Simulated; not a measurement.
Nudged elastic band run: C$_{2}$H$_{2}$OS

Input file:

```yaml
crystal:
  periodic: [false, false, false]
  atoms:
    - { symbol: C, position_ang: [1.500056, 0.614544, -0.12292] }
    - { symbol: C, position_ang: [0.606943, -0.110615, 0.191797] }
    - { symbol: O, position_ang: [-0.344885, -0.908976, 0.587338] }
    - { symbol: S, position_ang: [-1.738686, -0.965222, -0.386029] }
    - { symbol: H, position_ang: [2.299402, 1.247662, -0.401861] }
    - { symbol: H, position_ang: [-2.32284, 0.122627, 0.131664] }
basis:
  gaussian: { orbitals: "6-31G*" }
hamiltonian:
  xc: { name: BHLYP }
neb:
  order_check: false
  images: 7
  f_tol: 0.05
  max_iterations: 60
  final_atoms:
    - { symbol: C, position_ang: [1.3851099, 0.62663823, -0.10136715] }
    - { symbol: C, position_ang: [0.32421423, 0.15130389, 0.1416654] }
    - { symbol: O, position_ang: [-0.83724734, -0.40507157, 0.44340928] }
    - { symbol: S, position_ang: [-1.68768935, -1.67759436, -0.80958133] }
    - { symbol: H, position_ang: [2.32705026, 1.05268859, -0.32758136] }
    - { symbol: H, position_ang: [-1.51144771, 0.25205522, 0.65344417] }
  initial_path:
    images:
      - { positions_ang: [[1.500056, 0.614544, -0.12292], [0.606943, -0.110615, 0.191797], [-0.344885, -0.908976, 0.587338], [-1.738686, -0.965222, -0.386029], [2.299402, 1.247662, -0.401861], [-2.32284, 0.122627, 0.131664]] }
      - { positions_ang: [[1.48752768, 0.61613276, -0.13060559], [0.56874695, -0.0708922, 0.19108992], [-0.41931777, -0.81362712, 0.58093904], [-1.74616054, -0.97465674, -0.4419947], [2.31633575, 1.20464738, -0.39350731], [-2.20714207, 0.03841591, 0.19406764]] }
      - { positions_ang: [[1.47499936, 0.61772152, -0.13829118], [0.53055091, -0.0311694, 0.19038284], [-0.49375054, -0.71827824, 0.57454007], [-1.75363508, -0.98409147, -0.49796039], [2.3332695, 1.16163276, -0.38515363], [-2.09144414, -0.04579517, 0.25647128]] }
      - { positions_ang: [[1.46247104, 0.61931028, -0.14597676], [0.49235486, 0.0085534, 0.18967576], [-0.56818331, -0.62292936, 0.56814111], [-1.76110962, -0.99352621, -0.55392609], [2.35020324, 1.11861814, -0.37679994], [-1.97574621, -0.13000626, 0.31887491]] }
      - { positions_ang: [[1.44994271, 0.62089904, -0.15366235], [0.45415882, 0.0482762, 0.18896869], [-0.64261608, -0.52758048, 0.56174215], [-1.76858416, -1.00296094, -0.60989178], [2.36713699, 1.07560352, -0.36844625], [-1.86004829, -0.21421734, 0.38127855]] }
      - { positions_ang: [[1.43373451, 0.62233384, -0.14058855], [0.42167267, 0.07403313, 0.17714286], [-0.69127389, -0.49695325, 0.53215893], [-1.74836046, -1.1716193, -0.65981417], [2.35711531, 1.06987479, -0.35823003], [-1.77289814, -0.0976492, 0.44931996]] }
      - { positions_ang: [[1.41752631, 0.62376864, -0.12751475], [0.38918652, 0.09979005, 0.16531704], [-0.73993171, -0.46632603, 0.50257571], [-1.72813675, -1.34027765, -0.70973656], [2.34709363, 1.06414606, -0.3480138], [-1.685748, 0.01891894, 0.51736136]] }
      - { positions_ang: [[1.4013181, 0.62520344, -0.11444095], [0.35670038, 0.12554697, 0.15349122], [-0.78858952, -0.4356988, 0.4729925], [-1.70791305, -1.50893601, -0.75965895], [2.33707195, 1.05841732, -0.33779758], [-1.59859785, 0.13548708, 0.58540276]] }
      - { positions_ang: [[1.3851099, 0.62663823, -0.10136715], [0.32421423, 0.15130389, 0.1416654], [-0.83724734, -0.40507157, 0.44340928], [-1.68768935, -1.67759436, -0.80958133], [2.32705026, 1.05268859, -0.32758136], [-1.51144771, 0.25205522, 0.65344417]] }
```

Launched with:

```bash
$ dft run input.yaml --threads 1 --pin off --max-ram 2048MiB --backend cpu --events-out ev --progress --plain --runs-dir out
```

Output, in part (warnings, iteration lines, the closing report on the highest movable image, with atoms numbered from 0):

```
NEB end point (image 0): max|allowed force component| = 1.185e-2 eV/Å (the criterion of neb.relax_end_points is 1.000e-2)
NEB end point (image 8): max|allowed force component| = 1.543e-2 eV/Å (the criterion of neb.relax_end_points is 1.000e-2)
NEB iter   1: max|band force component| = 6.336e0 eV/Å  barrier→ = 2.9420 eV  barrier← = 1.1070 eV  Δτ_max = 0.1559 Å  (258 SCF iters)
NEB iter   2: max|band force component| = 3.125e0 eV/Å  barrier→ = 2.7568 eV  barrier← = 0.9218 eV  Δτ_max = 0.1999 Å  (252 SCF iters)
NEB iter   3: max|band force component| = 1.409e0 eV/Å  barrier→ = 2.4869 eV  barrier← = 0.6520 eV  Δτ_max = 0.0355 Å  (253 SCF iters)
NEB iter   4: max|band force component| = 6.181e-1 eV/Å  barrier→ = 2.4504 eV  barrier← = 0.6154 eV  Δτ_max = 0.0289 Å  (259 SCF iters)
NEB iter   5: max|band force component| = 9.367e-1 eV/Å  barrier→ = 2.4397 eV  barrier← = 0.6047 eV  CI = image 5  Δτ_max = 0.1212 Å  (257 SCF iters)
NEB iter   6: max|band force component| = 8.398e-1 eV/Å  barrier→ = 2.5579 eV  barrier← = 0.7230 eV  CI = image 5  Δτ_max = 0.0523 Å  (260 SCF iters)
NEB iter   7: max|band force component| = 3.491e-1 eV/Å  barrier→ = 2.5406 eV  barrier← = 0.7056 eV  CI = image 5  Δτ_max = 0.0358 Å  (256 SCF iters)
NEB iter   8: max|band force component| = 8.603e-2 eV/Å  barrier→ = 2.5394 eV  barrier← = 0.7044 eV  CI = image 5  Δτ_max = 0.0046 Å  (245 SCF iters)
NEB iter   9: max|band force component| = 5.696e-2 eV/Å  barrier→ = 2.5392 eV  barrier← = 0.7043 eV  CI = image 5  Δτ_max = 0.0074 Å  (200 SCF iters)
NEB iter  10: max|band force component| = 2.933e-2 eV/Å  barrier→ = 2.5389 eV  barrier← = 0.7039 eV  CI = image 5  Δτ_max = 0.0000 Å  (418 SCF iters)
Total energy: -14979.43994378 eV, -550.4842645050 hartree
Atom 0 at     1.426046     0.622514    -0.106892 Å, force     0.007181    -0.030132     0.017223 eV/Å
Atom 1 at     0.434857     0.059875     0.241251 Å, force    -0.007829     0.029438    -0.020666 eV/Å
Atom 2 at    -0.639941    -0.549011     0.667466 Å, force    -0.013467    -0.000601    -0.005155 eV/Å
Atom 3 at    -1.880013    -1.192989    -0.723058 Å, force     0.006402     0.001380     0.003876 eV/Å
Atom 4 at     2.314648     1.111677    -0.406659 Å, force    -0.001324     0.008577    -0.004166 eV/Å
Atom 5 at    -1.655607    -0.052045     0.327882 Å, force     0.009038    -0.008661     0.008889 eV/Å
Dipole moment:     0.112146     0.325951     0.001038 e Å
```

The forces met the threshold. A vibrational analysis at the climbing image gives one clearly imaginary mode, 1718i cm⁻¹: a first-order saddle point. The orbitals stay closed-shell, which can raise the energy where a bond breaks towards radicals; this wasn't checked here.

Final band (atoms are numbered from 1 in the order of the input):

| image | path coordinate (Å) | energy (kJ/mol) | S4–H6 (Å) | O3–H6 (Å) |
| --- | --- | --- | --- | --- |
| 0 | 0.00 | 0.0 | 1.34 | 2.28 |
| 1 | 0.21 | 12.0 | 1.32 | 2.09 |
| 2 | 0.41 | 55.3 | 1.31 | 1.87 |
| 3 | 0.62 | 125.0 | 1.33 | 1.65 |
| 4 | 0.83 | 204.0 | 1.42 | 1.42 |
| 5 | 1.03 | 245.0 | 1.57 | 1.18 |
| 6 | 1.30 | 211.8 | 1.88 | 1.00 |
| 7 | 1.57 | 185.3 | 2.19 | 0.97 |
| 8 | 1.83 | 177.0 | 2.43 | 0.96 |

The run took 2.2 min on 1 thread of Arm Neoverse V2 (shared host), peak memory 0.12 GiB.
